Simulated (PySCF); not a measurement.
Isomers of C4H7F. Theory: PySCF 2.14.0, PBE0-D3(BJ)/def2-SVP geometry optimisation, gas phase. Energies are electronic, without zero-point or thermal terms, for one conformer each. No frequencies were run at this level. Point groups hold within 0.08 Å.

Question: Rank from lowest to highest electronic energy at this level (kcal/mol).
A. `[CH3:1][CH2:2]/[CH:3]=[CH:4]\[F:5]` with C1–C2–C3–C4 113°
B. `C/C=C(/C)F`
C. `CC(C)=CF`
D. `C/C=C(\C)F`
E. `[F:1][CH2:2][CH:3]1[CH2:4][CH2:5]1` with F1–C2–C3–C4 -150°
F. `[CH2:1]=[CH:2][C@H:3]([CH3:4])[F:5]` with C1–C2–C3–C4 118°

Answer: B (0.0), D (1.4), C (3.1), A (6.8), F (7.0), E (10.5).

As drawn, the lowest has a C=C bond outside aromatic rings, which the highest lacks; the highest has a three-membered ring, which the lowest lacks. Neighbours under 2.5 kcal/mol apart (C/C=C(/C)F and C/C=C(\C)F; C/C=C(\C)F and CC(C)=CF; CC/C=C\F and C=C[C@H](C)F) can change places with a better method, another conformer or zero-point energy. C/C=C(/C)F and C/C=C(\C)F are stereoisomers, 1.4 kcal/mol apart in the conformers taken.

| SMILES | E (Eh) | E rel (kcal/mol) | dipole (D) | point group | A, B, C (MHz) |
| --- | --- | --- | --- | --- | --- |
| C/C=C(/C)F | -255.99392 | 0.0 | 1.32 | near Cs | 9495, 3624, 2712 |
| C/C=C(\C)F | -255.99171 | 1.4 | 1.65 | Cs | 8685, 3608, 2633 |
| CC(C)=CF | -255.98904 | 3.1 | 1.54 | Cs | 8450, 3724, 2671 |
| CC/C=C\F | -255.98314 | 6.8 | 1.24 | C1 | 11529, 2744, 2490 |
| C=C[C@H](C)F | -255.98273 | 7.0 | 1.69 | C1 | 8129, 4076, 3067 |
| FCC1CC1 | -255.97726 | 10.5 | 1.77 | C1 | 12857, 3188, 2869 |

Cost: 6 timed runs behind this (PBE0-D3(BJ)/def2-SVP geometry optimisation; inputs of 12 atoms) took 18 to 59 s of wall time each (median 32 s), on one thread of various Arm Neoverse processors (where recorded). Some hosts were shared with other jobs.
